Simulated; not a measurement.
Start from `CCSP` and change one atom or group to get `NCSP`.

PBE0-D4/def2-TZVP geometries, multiplicity 1. Each molecule was computed in one conformer, which needn't be the lowest.

```json
{"property": "HOMO energy (PBE0/def2-TZVPP) / eV", "`CCSP`": "-6.79"}
{"property": "HOMO–LUMO gap (ωB97M-V/def2-TZVPP) / eV", "`CCSP`": "10.71"}
{"property": "LUMO energy (ωB97M-V/def2-TZVPP) / eV", "`CCSP`": "1.73"}
{"property": "HOMO energy (PBE/def2-TZVPP) / eV", "`CCSP`": "-5.58"}
{"property": "HOMO–LUMO gap (B3LYP/def2-TZVPP) / eV", "`CCSP`": "6.19"}
{"property": "size of the dipole moment (PBE/def2-TZVPP) / D", "`CCSP`": "0.90"}
```

Question: What does the change do to each property? (An estimate is asked.)

Answer: Computed: 
```
                                      property  `NCSP`  shift
            HOMO energy (PBE0/def2-TZVPP) / eV   -6.78   0.01
       HOMO–LUMO gap (ωB97M-V/def2-TZVPP) / eV   10.69  -0.02
         LUMO energy (ωB97M-V/def2-TZVPP) / eV    1.70  -0.03
             HOMO energy (PBE/def2-TZVPP) / eV   -5.51   0.07
         HOMO–LUMO gap (B3LYP/def2-TZVPP) / eV    6.13  -0.06
size of the dipole moment (PBE/def2-TZVPP) / D    0.65  -0.25
```

The zero-point energy changes by -26.7 kJ/mol with -3 modes. Dipoles are sizes alone; their direction can turn.

Positive LUMOs are unbound, so they and the gaps depend on the basis.

B3LYP here is the variant with VWN-RPA as its local correlation; programs differ in this.

Wall times of runs on species here (10 to 11 atoms): PBE0-D4/def2-TZVPP single point (2 runs), 2.8 to 4.5 s each; B97M-V/def2-TZVPP single point (2 runs), 9 to 15 s each; wB97M-V/def2-TZVPP single point (2 runs), 11 to 17 s each; PBE0-D4/def2-TZVP relaxation (2 runs), 22 to 50 s each; PBE0-D4/def2-TZVP vibrational analysis (2 runs), 2.2 to 3.3 min each. They ran on 2 to 4 threads of Arm Neoverse V1. The hosts were shared, and the program was a development build.
